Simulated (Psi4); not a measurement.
# BH2O (SMILES [BH]O): UCCSD/6-311+G(d) (Cholesky decomposition)

Aim: the vertical electron affinity of BH2O at UCCSD/6-311+G* (Cholesky decomposition), from 2 runs. 

The results are computed with Psi4 1.11.

4 further runs of the same task are left out: 1 that didn't finish, 3 set aside as unsound or not needed.

**1. The system as given**

The species is BH2O (4 atoms), meant as a doublet with charge 0. SMILES: `[BH]O`. The coordinates come from a PBE0-D4/def2-TZVP relaxation.

Bond lengths: B1–O2 1.333 Å, B1–H3 1.201 Å, O2–H4 0.961 Å. Angles: B1–O2–H4 114.6°, O2–B1–H3 121.0°.

**2. A single-point energy at UCCSD/6-311+G(d) (Cholesky decomposition)**

bh2o.json reads:

```json
{
  "schema_name": "qcschema_input",
  "schema_version": 1,
  "molecule": {
    "schema_name": "qcschema_molecule",
    "schema_version": 2,
    "symbols": ["B", "O", "H", "H"],
    "geometry": [-0.01152733, -0.91746203, 0.73378065, 0.22620022, 1.02895587, -0.84773114, -2.01104654, -1.95095325, 1.02101903, 1.90125345, 1.7256979, -0.94542998],
    "molecular_charge": 0,
    "molecular_multiplicity": 2
  },
  "driver": "energy",
  "model": {
    "method": "ccsd",
    "basis": "6-311+G*"
  },
  "keywords": {
    "reference": "uhf",
    "scf_type": "cd",
    "freeze_core": true
  }
}
```

Launch:

```bash
$ psi4 --qcschema bh2o.json -n 1 --memory 1600MB
```

stdout:

```text
[...]
  Running in c1 symmetry.
[...]
  Nuclear repulsion =   25.941696505943401
[...]
  Multiplicity = 2
[...]
  Nalpha       = 8
  Nbeta        = 7
[...]
    Number of basis functions: 50
[...]
   @UHF iter   1:  -100.63637341191205   -7.84216e-01   8.46775e-03 DIIS/ADIIS
[...]
   @UHF iter  14:  -100.70958257406433   -2.23110e-12   6.36222e-09 DIIS
[...]
   @S^2 Observed:                7.531853326E-01
[...]
    Orbital Energies [Eh]
    ---------------------
    Alpha Occupied:
       1A    -20.598931     2A     -7.652096     3A     -1.399626
       4A     -0.793828     5A     -0.642712     6A     -0.586126
       7A     -0.557085     8A     -0.336568
    Alpha Virtual:
       9A      0.058094    10A      0.060082    11A      0.076961
      12A      0.085605    13A      0.149618    14A      0.221985
      15A      0.242563    16A      0.272502    17A      0.285225
      18A      0.299380    19A      0.329068    20A      0.369239
      21A      0.467800    22A      0.542357    23A      0.562711
      24A      0.670681    25A      0.742329    26A      0.844045
[...]
  @UHF Final Energy:  -100.70958257406433
   => Energetics <=
    Nuclear Repulsion Energy =             25.9416965059434013
    One-Electron Energy =                -188.6157988220234643
    Two-Electron Energy =                  61.9645197420157245
    Total Energy =                       -100.7095825740643278
  UHF NO Occupations:
  HONO-2 :    6  A 1.9994406
  HONO-1 :    7  A 1.9991124
[...]
 Multipole Moments:
 ------------------------------------------------------------------------------------
     Multipole            Electronic (a.u.)      Nuclear  (a.u.)        Total (a.u.)
 ------------------------------------------------------------------------------------
 L = 1.  Multiply by 2.5417464519 to convert [e a0] to [Debye]
 Dipole X            :          0.6454617           -0.1051617            0.5403001
 Dipole Y            :         -0.0380431            0.2503438            0.2123007
 Dipole Z            :          0.2227615           -0.2436892           -0.0209277
 Magnitude           :                                                    0.5808905
[...]
      * MP2 total energy                      = -100.971564943043035
[...]
      * CCSD total energy                     = -100.985999118822107
[...]
```

The result, in JSON:

```text
{
 "driver": "energy",
 "model": {
  "method": "ccsd",
  "basis": "6-311+G*"
 },
 "success": true,
 "return_result": -100.98599911882211,
 "properties": {
  "calcinfo_nbasis": 50,
  "calcinfo_nmo": 50,
  "calcinfo_nalpha": 8,
  "calcinfo_nbeta": 7,
  "calcinfo_natom": 4,
  "nuclear_repulsion_energy": 25.9416965059434,
  "return_energy": -100.98599911882211,
  "scf_one_electron_energy": -188.61579882202346,
  "scf_two_electron_energy": 61.964519742015725,
  "scf_dipole_moment": [0.5403000912011127, 0.212300728143624, -0.020927733589558684],
  "scf_total_energy": -100.70958257406433,
  "scf_iterations": 14,
  "mp2_same_spin_correlation_energy": -0.0663714917950903,
  "mp2_opposite_spin_correlation_energy": -0.19555517495148292,
  "mp2_singles_energy": -2.4528650888299894e-27,
  "mp2_doubles_energy": -0.2619266667465732,
  "mp2_correlation_energy": -0.2619266667465732,
  "mp2_total_energy": -100.97156494304303,
  "ccsd_same_spin_correlation_energy": -0.059793871194433204,
  "ccsd_opposite_spin_correlation_energy": -0.21656697133120809,
  "ccsd_singles_energy": 1.8482128238351017e-16,
  "ccsd_doubles_energy": -0.2763608425256413,
  "ccsd_correlation_energy": -0.2763608425256411,
  "ccsd_total_energy": -100.98599911882211,
  "ccsd_iterations": 16
 }
}
```

Run time: 7.2 s. Hardware: 1 thread of Intel Xeon Platinum 8488C (Sapphire Rapids), shared host; peak memory 0.27 GiB.

**3. The singlet anion**

bh2o.xyz reads:

```xyz
4
BH2O
B     -0.006100    -0.485500     0.388300
O      0.119700     0.544500    -0.448600
H     -1.064200    -1.032400     0.540300
H      1.006100     0.913200    -0.500300
```

run.py reads:

```python
import psi4

psi4.set_memory(1600000000)
psi4.set_num_threads(1)
psi4.core.set_output_file('bh2o.out', False)

with open('bh2o.xyz') as f:
    atoms = ''.join(f.readlines()[2:])
molecule = psi4.geometry('-1 1\n' + atoms + '')

psi4.set_options({
    'basis': '6-311+G*',
    'reference': 'uhf',
    'scf_type': 'cd',
    'freeze_core': True,
})

e = psi4.energy('ccsd')
print(f'ccsd energy: {e:.10f} Eh')
for k, v in sorted(psi4.core.scalar_variables().items()):
    print(f'{k:45s} {v:18.10f}')
```

Launch:

```bash
$ python run.py
```

bh2o.out:

```text
[...]
  Running in c1 symmetry.
[...]
  Nuclear repulsion =   25.941696431051930
[...]
  Multiplicity = 1
[...]
  Nalpha       = 8
  Nbeta        = 8
[...]
    Number of basis functions: 50
[...]
   @UHF iter   1:  -100.51300439796771   -6.60847e-01   1.00748e-02 ADIIS/DIIS
[...]
   @UHF iter  14:  -100.65538193077984   -3.96483e-12   3.61627e-09 DIIS
[...]
   @S^2 Observed:               -1.065814104E-14
[...]
    Orbital Energies [Eh]
    ---------------------
    Alpha Occupied:
       1A    -20.385604     2A     -7.408104     3A     -1.184569
       4A     -0.577867     5A     -0.414714     6A     -0.350782
       7A     -0.346607     8A      0.004202
    Alpha Virtual:
       9A      0.203054    10A      0.210617    11A      0.213432
      12A      0.264502    13A      0.367719    14A      0.386933
      15A      0.411029    16A      0.446789    17A      0.449517
      18A      0.469514    19A      0.508440    20A      0.580178
      21A      0.686206    22A      0.767477    23A      0.792811
      24A      0.894423    25A      0.965328    26A      1.072636
[...]
  @UHF Final Energy:  -100.65538193077984
   => Energetics <=
    Nuclear Repulsion Energy =             25.9416964310519305
    One-Electron Energy =                -191.8660648139887144
    Two-Electron Energy =                  65.2689864521569518
    Total Energy =                       -100.6553819307798392
  UHF NO Occupations:
  HONO-2 :    6  A 2.0000000
  HONO-1 :    7  A 2.0000000
[...]
 Multipole Moments:
 ------------------------------------------------------------------------------------
     Multipole            Electronic (a.u.)      Nuclear  (a.u.)        Total (a.u.)
 ------------------------------------------------------------------------------------
 L = 1.  Multiply by 2.5417464519 to convert [e a0] to [Debye]
 Dipole X            :         -0.9413233           -0.1051617           -1.0464850
 Dipole Y            :          1.3987072            0.2503438            1.6490510
 Dipole Z            :         -1.4641376           -0.2436892           -1.7078268
 Magnitude           :                                                    2.5944503
[...]
      * MP2 total energy                      = -100.948430429432008
[...]
      * CCSD total energy                     = -100.967378257735390
```

On the terminal:

```text
ccsd energy: -100.9673782577 Eh
CC D1 DIAGNOSTIC                                    0.0000000000
CC D2 DIAGNOSTIC                                    0.0000000000
CC NEW D1 DIAGNOSTIC                                0.0000000000
CC T1 DIAGNOSTIC                                    0.0370470178
CCSD CORRELATION ENERGY                            -0.3119508538
CCSD DOUBLES ENERGY                                -0.3119508538
CCSD ITERATIONS                                    21.0000000000
CCSD OPPOSITE-SPIN CORRELATION ENERGY              -0.2483814985
CCSD SAME-SPIN CORRELATION ENERGY                  -0.0635693553
CCSD SINGLES ENERGY                                 0.0000000000
CCSD TOTAL ENERGY                                -100.9673782577
CURRENT CORRELATION ENERGY                         -0.3119508538
CURRENT ENERGY                                   -100.9673782577
CURRENT REFERENCE ENERGY                         -100.6553819308
DD SOLVATION ENERGY                                 0.0000000000
HF KINETIC ENERGY                                 100.7317924050
HF POTENTIAL ENERGY                              -201.3871743357
HF TOTAL ENERGY                                  -100.6553819308
HF VIRIAL RATIO                                     1.9992414463
MP2 CORRELATION ENERGY                             -0.2930030255
MP2 DOUBLES ENERGY                                 -0.2930030255
MP2 OPPOSITE-SPIN CORRELATION ENERGY               -0.2212509123
MP2 SAME-SPIN CORRELATION ENERGY                   -0.0717521132
MP2 SINGLES ENERGY                                 -0.0000000000
MP2 TOTAL ENERGY                                 -100.9484304294
NUCLEAR REPULSION ENERGY                           25.9416964311
ONE-ELECTRON ENERGY                              -191.8660648140
PCM POLARIZATION ENERGY                             0.0000000000
PE ENERGY                                           0.0000000000
SCF ITERATION ENERGY                             -100.6553819308
SCF ITERATIONS                                     14.0000000000
SCF TOTAL ENERGY                                 -100.6553819308
TWO-ELECTRON ENERGY                                65.2689864522
```

Run time: 8.4 s. Hardware: 1 thread of Intel Xeon Platinum 8488C (Sapphire Rapids), shared host; peak memory 0.24 GiB.

**4. Results**

At UCCSD/6-311+G* (Cholesky decomposition), 2 core orbitals frozen:

| quantity | value |
| --- | --- |
| doublet BH2O: total energy | -100.98600 Eh |
| doublet BH2O: HOMO energy (Hartree–Fock orbitals) (highest over α and β) | -9.16 eV |
| doublet BH2O: LUMO energy (Hartree–Fock orbitals) (lowest over α and β) | 1.28 eV |
| doublet BH2O: correlation energy (2 core orbitals frozen) | -276.4 mEh |
| doublet BH2O: ⟨S²⟩ of the reference determinant | 0.753 |
| doublet BH2O: T1 diagnostic | 0.026 |
| singlet anion: total energy | -100.96738 Eh |
| singlet anion: HOMO energy (Hartree–Fock orbitals) | 0.11 eV |
| singlet anion: LUMO energy (Hartree–Fock orbitals) | 5.53 eV |
| singlet anion: HOMO–LUMO gap (to an unbound level, set by the basis) | 5.41 eV |
| singlet anion: correlation energy (2 core orbitals frozen) | -312.0 mEh |
| singlet anion: T1 diagnostic | 0.037 |
| vertical electron affinity (to the singlet anion) | -0.507 eV |

In words: The anion lies 0.51 eV (48.9 kJ/mol) above the neutral: the electron isn't bound at this level, and such a value depends on the basis. The T1 diagnostic (singlet anion) of 0.037 is above the customary mark for such species, so a single reference may not serve. The HOMO (singlet anion) lies at positive energy, 0.11 eV: the electron is unbound at this level or held by a compact basis; values depend on the basis.
